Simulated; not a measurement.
Reaction (atomization): `C=CC(O)F` → 3 C• + F• + 5 H• + O•

Computed with an electronic-structure code on PBE0-D4/def2-TZVP structures; ΔE is electronic, products minus reactants. CCSD(T)/CBS adds triple-zeta CCSD(T) − MP2 to the extrapolated MP2 energy (def2 sets, frozen cores). This one scheme is used for every species, atoms too. Functionals use def2-TZVPP. B3LYP here is the variant with VWN-RPA as its local correlation; programs differ in this. No spin–orbit coupling; open shells (•) take unrestricted orbitals. Spin–orbit coupling would lower the free atoms: a little for C, F, O. One conformer a species, not always the lowest.

```
             level  ΔE (eV)  difference from CCSD(T)/CBS
            PBE-D4    43.61                         1.32
         r2SCAN-D4    42.42                         0.13
           PBE0-D4    42.52                         0.23
           ωB97X-V    42.29                         0.00
           ωB97M-V    42.42                         0.13
            B2PLYP    41.89                        -0.40
               PBE    43.45                         1.16
            r2SCAN    42.38                         0.09
             B3LYP    41.98                        -0.31
     HF/def2-TZVPP    30.26                       -12.03
    MP2/def2-TZVPP    42.20                        -0.09
   CCSD/def2-TZVPP    40.50                        -1.79
CCSD(T)/def2-TZVPP    41.22                        -1.07
     HF/def2-QZVPP    30.30                       -11.99
SCS-MP2/def2-QZVPP    42.43                         0.14
     MP2/CBS(def2)    43.27                         0.98
       CCSD(T)/CBS    42.29                            0
```

Largest T1 diagnostic among the species: 0.012.

From PBE to PBE0 (25 % exact exchange), in def2-TZVPP and without D4, ΔE moves by −1.07 eV: exact exchange takes away binding that semilocal exchange gives to molecules. The D4 term adds +0.26 eV with B3LYP and +0.13 eV with PBE0; it sums over pairs of atoms, weighted by their polarisabilities, and B3LYP, whose exchange is more repulsive, gets the larger term. In def2-TZVPP, CCSD(T) changes the Hartree–Fock value by +10.96 eV (the triples alone add +0.72 eV) and MP2 changes it by +11.94 eV; breaking electron pairs costs correlation energy, which Hartree–Fock lacks.

For atomizations the MP2-based limit and the directly extrapolated one differ by several kJ/mol either way, and by 10 to 25 for some Ge, Se and Sn compounds, so smaller differences from it don't rank the levels.

Wall times of runs on species here (10 atoms): PBE0-D4/def2-TZVPP single point, 1.6 s; PBE-D4/def2-TZVPP single point, 1.7 s; wB97X-V/def2-TZVPP single point, 4.7 s; wB97M-V/def2-TZVPP single point, 7 s; PBE0-D4/def2-TZVP relaxation, 18 s; CCSD(T)/def2-TZVPP single point, 85 s. They ran on 4 threads of Arm Neoverse V2. The hosts were shared with other jobs. The program was a development build.
